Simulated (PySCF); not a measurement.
Gas-phase reaction: 2 (CH₃)₂SiF₂ + Si → SiH₄ + 2 H₂CSiH₂ + C₂F₄

Computed with PySCF (xtb for GFN2) and rigid-rotor harmonic-oscillator thermochemistry at 1 bar. † marks an energy on the PBE0/def2-TZVP geometry and frequencies; other levels use their own. MP2 and CCSD(T) freeze the core. 6-31G* has spherical d functions here. Open shells (unrestricted): Si (multiplicity 3, electronic degeneracy 9); the rest are closed-shell singlets. GFN2 has no spin-polarisation term. Spin-orbit splitting is ignored; it lowers the true energy and changes the entropy of Si. B3LYP is the form with VWN-RPA correlation. H₂CSiH₂: computed as isolated molecules; such fragments, hydroxides, amides, oligomers or adducts are transient or little studied in the gas. MP2 isn't extrapolated to the basis-set limit; its ΔH°(298 K) is 1079.7 kJ in def2-SVP and 1176.3 kJ in def2-TZVPP. CCSD(T) isn't extrapolated to the basis-set limit. The harmonic model lacks anharmonicity and excited electronic states, which grow with temperature; levels with a mode under 35 cm⁻¹ are left out. Internal rotation in (CH₃)₂SiF₂ is treated as a harmonic vibration of one conformer, which makes the entropy rough.

```tsv
level	ΔE electronic, kJ	ΔH°(298 K), kJ	ΔS°(298 K), J/K	ΔG°(600 K), kJ
B3LYP/6-31G*	1116	1045	152	954
B3LYP/def2-TZVP†	1130	1063	148	974
CCSD(T)/def2-SVP†	1085	1018	148	930
GFN2-xTB	730	650	131	569
HF/def2-TZVP†	1290	1223	148	1134
M06-2X/def2-TZVP†	1199	1132	148	1044
MP2/def2-TZVPP†	1244	1176	148	1088
LDA/def2-TZVP†	1091	1024	148	935
ωB97X-V/def2-TZVP†	1171	1103	148	1015
```
ΔH° is lowest at GFN2-xTB and highest at HF/def2-TZVP†. No reference value is set beside these.
